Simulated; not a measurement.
This script for a relaxed scan of one distance of BClFH, SMILES FBCl with the Python package of the program (0.2.0) holds a mistake.

The script, `relaxed_scan.py`:
```python
# -*- coding: utf-8 -*-
"""One bond of BClFH held at set lengths while the rest relaxes."""

import dft as az
import numpy as np

GEOMETRY = """
F     1.39830    0.26690   -0.45190
B     0.07040   -0.09120    0.08170
Cl   -1.51790    0.60050   -0.63310
H     0.10480   -0.83650    0.98300
"""

molecule = az.Crystal.molecule()
for line in GEOMETRY.strip().splitlines():
    symbol, *xyz = line.split()
    molecule = molecule.atom(symbol, [float(v) for v in xyz])

calculation = (
    molecule.calculation()
    .basis(gaussian="def2-SVP")
    .functional("PBE", dispersion="d3bj")
    .occupations("fermi_dirac", width=0.1)
)
symbols = [site.symbol for site in molecule.cartesian_sites]
pairs = [(0, 1), (1, 2), (1, 3)]
print("held (A)   E (eV)        ", "  ".join(f"{symbols[i]}{i}-{symbols[j]}{j}" for i, j in pairs))
for length in [1.08, 1.17, 1.26, 1.4, 1.58]:
    data = calculation.relax(constraints=[az.DistanceConstraint((1, 3), at=length)], force_tolerance=0.02, max_steps=60).run(threads=1, pin="off").report
    xyz = np.array(data["positions_ang"])
    print(f"{length:6.2f} {data['free_energy_ev']:14.5f}  ", "  ".join(f"{np.linalg.norm(xyz[i] - xyz[j]):.3f}" for i, j in pairs))
```

```console
$ python relaxed_scan.py
held (A)   E (eV)         F0-B1  B1-Cl2  B1-H3
Traceback (most recent call last):
  File "relaxed_scan.py", line 29, in <module>
    data = calculation.relax(constraints=[az.DistanceConstraint((1, 3), at=length)], force_tolerance=0.02, max_steps=60).run(threads=1, pin="off").report
           ~~~~~~~~~~~~~~~~~~~~~~~~~~~~~~~~~~~~~~~~~~~~~~~~~~~~~~~~~~~~~~~~~~~~~~~~~~~~~~~~~~~~~~~~~~~~~~~~~~~~~~~~~~~~~~~~~^^^^^^^^^^^^^^^^^^^^^^
  ...
dft.RefusalError: invalid value for `basis.gaussian`: such a run doesn't read scf.occupations; remove what it names
$ echo $?
1
```
(Library frames cut from the traceback.)

Why does it end like this?

The fault: in this program a Gaussian-basis run takes no smearing. Mended:

```diff
--- before
+++ after
@@ -22,3 +22,2 @@
     .functional("PBE", dispersion="d3bj")
-    .occupations("fermi_dirac", width=0.1)
 )
```

The mended script runs so:

```console
$ python relaxed_scan.py
held (A)   E (eV)         F0-B1  B1-Cl2  B1-H3
DeckWarning: relax.constraints: the input's atoms, or those drawn, lie off the distances that are held; a relaxation that starts there is brought onto them ahead of its first SCF, by positions alone, an atom by 4.50e-2 Å at the most. With the symmetry detection on, the symmetry is detected on the input's atoms as so [...]
  1.08   -15918.89061   1.325  1.757  1.080
  1.17   -15919.11879   1.324  1.755  1.170
  1.26   -15919.11400   1.322  1.753  1.260
  1.40   -15918.83290   1.319  1.749  1.400
  1.58   -15918.24289   1.315  1.744  1.580
```
(Warnings from the package without file and line, shortened, repeats left out.)

What to keep in mind:
- Total energies depend on the basis set; only differences at equal settings carry meaning.
- The energies are electronic: no zero-point or thermal terms, and the basis set is short of its limit.
- Wall time of the script: 38 s on 1 thread of Arm Neoverse V1 (shared host), peak memory 0.2 GiB.
